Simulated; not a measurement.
## C3H6O, singlet in 6-31G: errors against RCCSDT(Q)

Geometry: MP2(full)/6-31G*, from the G2/97 set.

```xyz
10

O     0.0000    0.0000    1.3217
C     0.0000    0.0000    0.0952
C     0.0000    1.2855   -0.7002
C     0.0000   -1.2855   -0.7002
H     0.0000    2.1349   -0.0173
H     0.0000   -2.1349   -0.0173
H    -0.8811    1.3315   -1.3479
H     0.8811    1.3315   -1.3479
H     0.8811   -1.3315   -1.3479
H    -0.8811   -1.3315   -1.3479
```

Basis 6-31G. Only valence electrons are correlated (noble-gas cores frozen), which leaves 24 electrons in 44 orbitals. R marks a restricted (for open shells ROHF) determinant.

Full CI isn't at hand for all of this; RCCSDT(Q) serves as the reference, and is uncertain by about the last step of the cluster series.

The UHF ⟨S²⟩ is 0.000, the T1 diagnostic (RCCSD) is 0.0129 and the largest doubles amplitude (RCCSD) is 0.109.

**Question.** From what is known of these methods and the diagnostics, rank them by the size of their error in total energy against RCCSDT(Q) in 6-31G, smallest first (an estimate: the text doesn't fix the numbers).
A. CISD
B. RCCSDT
C. BCCD(T)
D. RMP2
E. RCCSD

**Answer.** B (1.17 mEh), C (1.78 mEh), E (13.30 mEh), D (45.42 mEh), A (67.38 mEh).

All errors are against RCCSDT(Q) in 6-31G. Within each family the higher level lies nearer, as is usual though not guaranteed.

Atomization energy (electronic, same basis, no zero-point term; atoms at the same level, unrestricted beside the R rows where the molecule is a closed shell, with restricted open-shell steps beyond CCSDT(Q)) at RCCSDT(Q): 3527.8 kJ/mol. Errors of other levels:

```
   level  error (kJ/mol)
     RHF          -715.2
    RMP2            14.0
    CISD          -168.4
   RCCSD           -30.0
RCCSD(T)            -3.4
 BCCD(T)            -3.0
  RCCSDT            -3.0
```

This basis is far from its limit, so the value isn't to be set against a measured one. Truncated CI isn't size-consistent, which counts against it in atomization.

Timing: 52 timed runs behind this took 0.03 to 35 s of wall time each (median 0.74 s), on 1 to 2 threads of various AMD EPYC, Arm Neoverse and Intel Xeon processors, plus one NVIDIA H100 GPU for 2 of the runs. Of these: CCSD(T)/6-31G (5 runs), 0.15 to 0.85 s each on one thread; BCCD(T)/6-31G (3 runs), 0.21 to 1 s each on one thread; CCSDT(Q)/6-31G* (4 runs), 0.97 to 2.1 s each on one thread; CCSDTQ/6-31G* (2 runs), 8 s each on one thread. The times give a sense of scale, and aren't a controlled comparison. The hosts and some GPUs were shared, and the program was a development build.
